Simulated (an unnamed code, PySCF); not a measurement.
## How the smallest direct gap on the k points sampled of zinc-blende AlAs moves with the method

No measured value is used here.

| level (code) | value (eV) |
|---|---|
| LDA+SOC (unnamed code) | 1.75 |
| PBE0 (unnamed code) | 3.57 |
| Hartree–Fock (PySCF) | 9.13 ± 0.2 |
| G0W0@Hartree–Fock (PySCF) | 4.72 ± 0.09 |

Computed values are for a static lattice. Levels without +SOC have no spin–orbit coupling; where heavier elements are present it shifts gaps, mostly down, and can invert bands.  A ± on a computed value is a rough bar: the spread of its extrapolation, a floor set from checks against published values, or a statistical error. Values are at the measured cell. Cutoffs and k meshes differ between the levels. The unnamed code's density-functional and Hartree–Fock values are scalar-relativistic unless marked +SOC, with PAW data made under PBE.

The unnamed code is an electronic-structure program.
